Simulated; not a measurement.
Input (RI-MP2/cc-pVTZ):
A basis named .json is the Basis Set Exchange file of that set.

Input:
```yaml
crystal:
  periodic: [false, false, false]
  atoms:
    - {symbol: C, position_ang: [-0.05597168, 1.17374823, -0.34374154]}
    - {symbol: O, position_ang: [-0.24944197, 0.11586462, 0.47547716]}
    - {symbol: C, position_ang: [0.18257024, -1.13520039, -0.03911133]}
    - {symbol: H, position_ang: [0.70352290, 1.10180967, -1.11412819]}
    - {symbol: H, position_ang: [-0.33963666, 2.12104925, 0.08788748]}
    - {symbol: H, position_ang: [0.00612759, -1.87648924, 0.73690867]}
    - {symbol: H, position_ang: [-0.38403480, -1.39909118, -0.93654013]}
    - {symbol: H, position_ang: [1.24996536, -1.10548243, -0.28082782]}
basis:
  gaussian:
    orbitals: cc-pVTZ
    fitting: {mean_field: def2-universal-jkfit, correlation: cc-pVTZ-RIFIT.json}
magnetization: {spin_polarized: true, initial_magnetization: 1}
correlation: {method: mp2, electrons: outside_noble_gas}
```

Output:

```
Functional definition: HF
integrals: 0.08 GiB planned
317 factors; integrals over basis functions are off by at most 9.6e-1 eV
393 factors; integrals over basis functions are off by at most 6.8e-1 eV
mean field: 0.31 GiB planned
mean field evaluation 1: about -4175.2671 eV, gradient 1.7e1 eV
mean field evaluation 2: about -4176.6682 eV, gradient 6.2e0 eV
mean field evaluation 4: about -4176.9012 eV, gradient 8.0e-1 eV
mean field evaluation 8: about -4176.9165 eV, gradient 1.8e-6 eV
mean field -4176.91649911 eV, -153.4988501264 hartree, gradient 1.8e-6 eV, S^2 0.761715; 0 other end points of the search recorded, 0 dependent functions left out
3 core orbitals not correlated
reference -4176.91649911 eV, -153.4988501264 hartree; 10, 9 occupied and 147, 148 virtual orbitals, 393 factors
second order -15.30962363 eV of doubles, -0.00000000 eV of singles
Total energy: -4192.22612274 eV, -154.0614684177 hartree
```

It need not be the lowest isomer of its formula.
